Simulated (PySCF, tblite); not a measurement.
# C3H2O+ (doublet): changes of charge

Wanted: changes of charge for C3H2O+ (doublet) (`O=C1[CH][CH+]1`).

Computed with tblite 0.8.0 and PySCF 2.14.0 and routines of our own; the level stands in each step. Atoms count from 0.

### 1 The starting structure

6 atoms, charge 1, multiplicity 2; geometry from: start built from the parent or by distance geometry.

### 2 Relaxing the molecule with GFN2-xTB

What the job is given:

```
{"job": {"kind": "relax", "xc": "GFN2-xTB", "basis": "xTB"}, "charge": 1, "multiplicity": 2}
O      2.043500    -0.310500    -0.127200
C      0.792300    -0.118200     0.028700
C     -0.264900     0.790700     0.438200
C     -0.579200    -0.582900     0.026700
H     -0.613000     1.564200    -0.304300
H     -1.372400    -1.339300    -0.105100
```

Run with:

```console
$ OMP_NUM_THREADS=1 python redox_run.py task.json out
```

One launch serves the whole session: the jobs run in the order shown.

Log:

```text
step      E/eV     max force
  0    -293.52977    7.605
  1    -294.08973   13.822
  2    -294.67942    4.404
  3    -294.87498    2.957
  4    -295.08346    1.754
  5    -295.23643    2.191
  6    -295.40459    1.460
  7    -295.44974    0.697
  8    -295.47457    0.599
  9    -295.50636    0.926
 10    -295.53011    0.919
 11    -295.54285    0.356
 12    -295.54624    0.216
 13    -295.54751    0.203
 14    -295.54873    0.148
 15    -295.54927    0.069
 16    -295.54942    0.029
 17    -295.54946    0.021
 18    -295.54949    0.025
 19    -295.54954    0.023
 20    -295.54957    0.018
 21    -295.54959    0.013
 22    -295.54959    0.009
```

Along the way:

```tsv
step	energy from step 0 (eV)	largest force (eV/Å)
0	0.0000	7.6049
1	-0.5600	13.8224
2	-1.1497	4.4038
3	-1.3452	2.9568
4	-1.5537	1.7545
5	-1.7067	2.1913
6	-1.8748	1.4599
7	-1.9200	0.6971
8	-1.9448	0.5990
9	-1.9766	0.9258
10	-2.0003	0.9188
11	-2.0131	0.3557
12	-2.0165	0.2165
13	-2.0177	0.2032
14	-2.0190	0.1484
15	-2.0195	0.0686
16	-2.0197	0.0290
17	-2.0197	0.0212
18	-2.0197	0.0250
19	-2.0198	0.0227
20	-2.0198	0.0178
21	-2.0198	0.0129
22	-2.0198	0.0088
```

Distances of close pairs at the start and the end, largest changes first:

```tsv
bond	before (Å)	after (Å)	change (Å)
C2–C3	1.468	1.313	-0.155
O0–C1	1.275	1.155	-0.121
C2–H4	1.127	1.077	-0.050
C1–C3	1.448	1.474	+0.026
C3–H5	1.104	1.078	-0.026
C1–C2	1.453	1.474	+0.021
```

The end geometry stands in the next job.

### 3 Vibrational analysis with GFN2-xTB

What the job is given:

```
{"job": {"kind": "ir", "xc": "GFN2-xTB", "basis": "xTB"}, "charge": 1, "multiplicity": 2}
O      1.948768    -0.378891    -0.026683
C      0.815513    -0.157789    -0.015976
C     -0.354383     0.738285    -0.014917
C     -0.605591    -0.550093     0.010086
H     -0.583198     1.791058    -0.028437
H     -1.214863    -1.438590     0.032777
```

Log:

```text
mode    cm-1     km/mol
  1     352.5      2.39
  2     486.4      1.54
  3     644.5      4.04
  4     701.0      0.01
  5     791.7    141.50
  6     813.0     20.77
  7     830.0     37.58
  8     933.4     23.17
  9    1666.1     33.80
 10    2079.0    263.28
 11    3040.1    324.24
 12    3089.2    140.06
ZPE 92.274  H(298)-E 105.126  G(298)-E 25.294 kJ/mol  S 267.76 J/(mol K)
```

Which atoms move in the most intense modes:

```tsv
cm⁻¹	km/mol	atoms
792	141.5	H5 40 %, H4 40 %
813	20.8	H4 38 %, H5 36 %, O0 13 %
830	37.6	H5 34 %, H4 32 %, C2 15 %, C3 15 %
933	23.2	C2 25 %, C3 24 %, O0 22 %, H4 11 %
1666	33.8	C3 41 %, C2 41 %
2079	263.3	C1 63 %, O0 30 %
3040	324.2	H5 48 %, H4 45 %
3089	140.1	H4 45 %, H5 42 %
```

### 4 Geometry optimisation at PBE0-D3(BJ)/def2-SVP

The job, as its differences from that of step 3:

```diff
@@ -1,2 +1,2 @@
-{"job": {"kind": "ir", "xc": "GFN2-xTB", "basis": "xTB"}, "charge": 1, "multiplicity": 2}
+{"job": {"xc": "PBE0", "basis": "def2-SVP", "d3": "d3bj", "grid": 1, "kind": "geom"}, "charge": 1, "multiplicity": 2}
 O      1.948768    -0.378891    -0.026683
```

Log:

```text
step   0  E = -189.94382437  max force = 0.066965
step   1  E = -189.94658240  max force = 0.014685
step   2  E = -189.94677006  max force = 0.002440
step   3  E = -189.94666081  max force = 0.005969
step   4  E = -189.94677817  max force = 0.002405
step   5  E = -189.94679487  max force = 0.000497
step   6  E = -189.94679302  max force = 0.000763
step   7  E = -189.94679615  max force = 0.000113
optimisation converged
```

Wall time 30 s (1 thread of AMD EPYC, shared host).

Along the way: (the energy doesn't fall at every step)

```tsv
step	energy from step 0 (eV)	largest force component (eV/Å)
0	0.0000	3.4435
1	-0.0750	0.7551
2	-0.0802	0.1255
3	-0.0772	0.3069
4	-0.0804	0.1237
5	-0.0808	0.0256
6	-0.0808	0.0392
7	-0.0809	0.0058
```

Distances of close pairs at the start and the end, largest changes first:

```tsv
bond	before (Å)	after (Å)	change (Å)
C1–C3	1.474	1.435	-0.040
C1–C2	1.474	1.435	-0.039
O0–C1	1.155	1.190	+0.035
C2–H4	1.077	1.098	+0.020
C3–H5	1.078	1.098	+0.020
C2–C3	1.313	1.317	+0.004
```

The next job starts from the end point, and lists it.

```tsv
at the end point	value
point group (found at 0.08 Å tolerance)	C2v
rotational constants (GHz, main isotopes)	31.732, 7.954, 6.360
⟨S²⟩	0.758
```

### 5 Harmonic vibrations (C₃H₂O+ (doublet)): PBE0-D3(BJ)/def2-SVP

What the job is given:

```
{"job": {"xc": "PBE0", "basis": "def2-SVP", "d3": "d3bj", "grid": 2, "kind": "hessian"}, "charge": 1, "multiplicity": 2}
O      1.963073    -0.375216    -0.030693
C      0.794405    -0.150618    -0.017062
C     -0.333542     0.736661    -0.013386
C     -0.581494    -0.556613     0.010561
H     -0.598152     1.801859    -0.026018
H     -1.222091    -1.447657     0.033842
```

Log:

```text
coarse grid: 5584 points
cycle   1  E = -189.7775635227  dE =  1.220e+00  |g| = 5.040e-01  |ddm| = 2.005e+00
cycle   2  E = -189.1384392995  dE =  6.391e-01  |g| = 1.337e+00  |ddm| = 1.440e+00
cycle   3  E = -189.9078992881  dE = -7.695e-01  |g| = 7.760e-02  |ddm| = 1.097e+00
cycle   4  E = -189.9099397887  dE = -2.041e-03  |g| = 6.260e-02  |ddm| = 1.032e-01
cycle   5  E = -189.9118950664  dE = -1.955e-03  |g| = 2.192e-02  |ddm| = 6.457e-02
cycle   6  E = -189.9122251021  dE = -3.300e-04  |g| = 8.777e-03  |ddm| = 3.454e-02
cycle   7  E = -189.9122920779  dE = -6.698e-05  |g| = 1.583e-03  |ddm| = 1.864e-02
cycle   8  E = -189.9122944071  dE = -2.329e-06  |g| = 4.056e-04  |ddm| = 3.139e-03
final grid: 55576 points
cycle   9  E = -189.9467936166  dE = -8.849e-07  |g| = 5.774e-03  |ddm| = 1.103e-02
cycle  10  E = -189.9467383591  dE =  5.526e-05  |g| = 1.292e-02  |ddm| = 1.309e-02
cycle  11  E = -189.9468085712  dE = -7.021e-05  |g| = 4.225e-04  |ddm| = 9.487e-03
cycle  12  E = -189.9468086963  dE = -1.251e-07  |g| = 1.540e-04  |ddm| = 4.967e-04
cycle  13  E = -189.9468087361  dE = -3.981e-08  |g| = 6.969e-05  |ddm| = 4.314e-04
cycle  14  E = -189.9468087395  dE = -3.321e-09  |g| = 4.190e-05  |ddm| = 1.394e-04
cycle  15  E = -189.9468087405  dE = -1.038e-09  |g| = 5.609e-06  |ddm| = 5.251e-05
cycle  16  E = -189.9468087405  dE = -2.314e-11  |g| = 3.713e-06  |ddm| = 9.100e-06
converged SCF energy = -189.9468087405

mode    cm-1
  1     370.6
  2     493.8
  3     797.0
  4     857.0
  5     862.0
  6     892.7
  7     973.1
  8     993.3
  9    1533.5
 10    1840.8
 11    3209.5
 12    3264.2
ZPE 96.226  H(298)-E 108.537  G(298)-E 29.476 kJ/mol  S 265.17 J/(mol K)
```

Wall time 1.9 min (1 thread of AMD EPYC, shared host); peak memory 1 GiB.

Zero-point energy 96.23 kJ/mol (xTB gave 92.27).

### 6 Single point (C3H2O+ (doublet)): B3LYP-D3(BJ)/ma-def2-TZVP

Geometry: PBE0-D3(BJ)/def2-SVP.

What the job is given:

```
{"job": {"kind": "sp", "xc": "B3LYP", "basis": "ma-def2-TZVP", "d3": "d3bj", "grid": 2}, "charge": 1, "multiplicity": 2}
O      1.963073    -0.375216    -0.030693
C      0.794405    -0.150618    -0.017062
C     -0.333542     0.736661    -0.013386
C     -0.581494    -0.556613     0.010561
H     -0.598152     1.801859    -0.026018
H     -1.222091    -1.447657     0.033842
```

Log:

```text
coarse grid: 5584 points
cycle   1  E = -190.2519663149  dE =  1.221e+00  |g| = 5.258e-01  |ddm| = 1.507e+00
cycle   2  E = -189.4575379236  dE =  7.944e-01  |g| = 1.485e+00  |ddm| = 1.160e+00
cycle   3  E = -190.3813859560  dE = -9.238e-01  |g| = 8.303e-02  |ddm| = 8.798e-01
cycle   4  E = -190.3824641707  dE = -1.078e-03  |g| = 7.612e-02  |ddm| = 8.839e-02
cycle   5  E = -190.3851668043  dE = -2.703e-03  |g| = 2.348e-02  |ddm| = 4.846e-02
cycle   6  E = -190.3854688647  dE = -3.021e-04  |g| = 8.358e-03  |ddm| = 2.213e-02
cycle   7  E = -190.3855165353  dE = -4.767e-05  |g| = 6.617e-04  |ddm| = 1.106e-02
cycle   8  E = -190.3855170366  dE = -5.013e-07  |g| = 3.764e-04  |ddm| = 1.224e-03
final grid: 55576 points
cycle   9  E = -190.3831195273  dE = -1.817e-05  |g| = 2.454e-03  |ddm| = 3.268e-02
cycle  10  E = -190.3831102221  dE =  9.305e-06  |g| = 5.381e-03  |ddm| = 4.178e-03
cycle  11  E = -190.3831220418  dE = -1.182e-05  |g| = 5.883e-04  |ddm| = 2.957e-03
cycle  12  E = -190.3831221744  dE = -1.326e-07  |g| = 1.594e-04  |ddm| = 4.237e-04
cycle  13  E = -190.3831221858  dE = -1.142e-08  |g| = 1.019e-04  |ddm| = 1.571e-04
cycle  14  E = -190.3831221915  dE = -5.688e-09  |g| = 4.629e-05  |ddm| = 8.527e-05
converged SCF energy = -190.3831221915
```

It took 11 s on 1 thread of AMD EPYC, shared host; peak memory 0.56 GiB.

### 7 Single point (C₃H₂O): B3LYP-D3(BJ)/ma-def2-TZVP

Geometry: PBE0-D3(BJ)/def2-SVP, that of another charge or spin state.

What the job is given:

```
{"job": {"kind": "sp", "xc": "B3LYP", "basis": "ma-def2-TZVP", "d3": "d3bj", "grid": 2}, "charge": 0, "multiplicity": 1}
O      1.963073    -0.375216    -0.030693
C      0.794405    -0.150618    -0.017062
C     -0.333542     0.736661    -0.013386
C     -0.581494    -0.556613     0.010561
H     -0.598152     1.801859    -0.026018
H     -1.222091    -1.447657     0.033842
```

Log:

```text
coarse grid: 5584 points
cycle   1  E = -190.5937232258  dE =  8.788e-01  |g| = 8.137e-01  |ddm| = 2.166e+00
cycle   2  E = -189.9550544913  dE =  6.387e-01  |g| = 1.937e+00  |ddm| = 9.426e+00
cycle   3  E = -190.7199608869  dE = -7.649e-01  |g| = 1.396e-01  |ddm| = 9.001e+00
cycle   4  E = -190.7236416973  dE = -3.681e-03  |g| = 6.868e-02  |ddm| = 2.113e-01
cycle   5  E = -190.7248002734  dE = -1.159e-03  |g| = 6.504e-03  |ddm| = 5.465e-02
cycle   6  E = -190.7248054070  dE = -5.134e-06  |g| = 3.547e-03  |ddm| = 8.210e-03
cycle   7  E = -190.7248085237  dE = -3.117e-06  |g| = 6.370e-04  |ddm| = 6.437e-03
final grid: 55576 points
cycle   8  E = -190.7224095053  dE = -1.625e-05  |g| = 4.516e-03  |ddm| = 7.159e-02
cycle   9  E = -190.7223984889  dE =  1.102e-05  |g| = 8.834e-03  |ddm| = 9.012e-03
cycle  10  E = -190.7224134085  dE = -1.492e-05  |g| = 1.090e-03  |ddm| = 6.521e-03
cycle  11  E = -190.7224136387  dE = -2.302e-07  |g| = 1.316e-04  |ddm| = 1.456e-03
cycle  12  E = -190.7224136424  dE = -3.769e-09  |g| = 3.809e-05  |ddm| = 1.545e-04
converged SCF energy = -190.7224136424
```

It took 9.7 s on 1 thread of AMD EPYC, shared host; peak memory 0.56 GiB.

### 8 Optimising the geometry with GFN2-xTB

This step treats C₃H₂O, `O=c1cc1`.

What the job is given:

```
{"job": {"kind": "relax", "xc": "GFN2-xTB", "basis": "xTB"}, "charge": 0, "multiplicity": 1}
O      1.979300    -0.381300    -0.036000
C      0.783700    -0.142000    -0.040100
C     -0.316100     0.729000    -0.010200
C     -0.584000    -0.542000    -0.010000
H     -0.601400     1.798000    -0.014700
H     -1.233100    -1.449400     0.025100
```

Log:

```text
step      E/eV     max force
  0    -309.75143    4.720
  1    -309.55395    7.079
  2    -309.91965    1.539
  3    -309.91941    1.919
  4    -309.96157    0.528
  5    -309.97155    0.412
  6    -310.00378    0.460
  7    -310.01599    0.426
  8    -310.02329    0.200
  9    -310.02478    0.089
 10    -310.02524    0.044
 11    -310.02532    0.032
 12    -310.02540    0.017
 13    -310.02541    0.007
```

Step by step: (the energy doesn't fall at every step)

```tsv
step	energy from step 0 (eV)	largest force (eV/Å)
0	0.0000	4.7200
1	0.1975	7.0794
2	-0.1682	1.5388
3	-0.1680	1.9193
4	-0.2101	0.5284
5	-0.2201	0.4117
6	-0.2523	0.4598
7	-0.2646	0.4260
8	-0.2719	0.1998
9	-0.2733	0.0893
10	-0.2738	0.0436
11	-0.2739	0.0321
12	-0.2740	0.0167
13	-0.2740	0.0067
```

Distances of close pairs at the start and the end, largest changes first:

```tsv
bond	before (Å)	after (Å)	change (Å)
C2–C3	1.299	1.349	+0.050
C3–H5	1.116	1.068	-0.049
C2–H4	1.106	1.067	-0.039
O0–C1	1.219	1.189	-0.030
C1–C2	1.403	1.431	+0.028
C1–C3	1.425	1.431	+0.006
```

The final coordinates are the input of the step that follows.

[end of part 1 of 2]
